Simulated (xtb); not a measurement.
xtb input:

```bash
xtb mol.xyz --gfn 2 --sp --chrg 0 --uhf 2
```
mol.xyz:
```
2

N     -0.00000000    -0.00000000    -0.13023549
H      0.00000000     0.00000000     0.91164840
```

### Question
Predict the final energy.

### Answer
-3.20153 Eh (GFN2-xTB).
